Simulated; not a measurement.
Ideal-gas functions of `C=C(F)C(F)F` at 800 K and 1 bar, from a frequency run at PBE0-D4/def2-TZVP.

Molar mass 96.05 g/mol, point group C1 (symmetry number 1), electronic degeneracy 1, moments of inertia 96.429, 158.141, 229.373 u Å². Harmonic wavenumbers (cm⁻¹, unscaled): 75, 232, 300, 415, 493, 565, 686, 761, 916, 939, 964, 1124, 1162, 1280, 1373, 1403, 1437, 1774, 3072, 3197, 3299.

Use S(trans) = R[1.5 ln M + 2.5 ln T − 1.1517]; rotational temperatures θ = 24.2544 K / I; S(rot) = R[ln(√π/σ · √(T³/θAθBθC)) + 1.5]; for each mode x = 1.438777 ν̃/T, S = R[x/(eˣ − 1) − ln(1 − e⁻ˣ)] and H = RT x/(eˣ − 1); 1 cm⁻¹ = 0.0119627 kJ/mol; R = 8.31446 J/(mol·K).

By hand: the entropy, in J/(mol·K).

Translation 186.3. Rotation: θ = 0.2515, 0.1534, 0.1057 K, giving 123.5. Vibration, mode by mode: 24.98, 15.64, 13.54, 10.94, 9.58, 8.53, 7.08, 6.33, 5.04, 4.88, 4.71, 3.75, 3.55, 3.00, 2.63, 2.52, 2.41, 1.49, 0.22, 0.18, 0.15, in all 131.2. Electronic 0.0. Sum 441.0 J/(mol·K).

By hand: H − E and G − E in kJ/mol, counted from the electronic energy.

Zero-point energy ½ × 25467 × 0.0119627 = 152.3; thermal vibration 54.5; translation, rotation and pV give 4 RT = 26.6. H − E = 233.4 kJ/mol, and G − E = 233.4 − 800 × 441.0/1000 = -119.4 kJ/mol.

Vibration gives 30 % of the entropy, 25.0 J/(mol·K) of it from the mode under 150 cm⁻¹: soft modes count most, and the harmonic formula is weakest for them. The sum counts one conformer and one mirror image; others add a mixing term.

Wall-clock times of runs on this molecule (9 atoms): PBE0-D4/def2-TZVP relaxation, 23 s; PBE0-D4/def2-TZVP vibrational analysis, 1.7 min. They ran on 4 threads of Arm Neoverse V1. The hosts were shared, and the program was a development build.
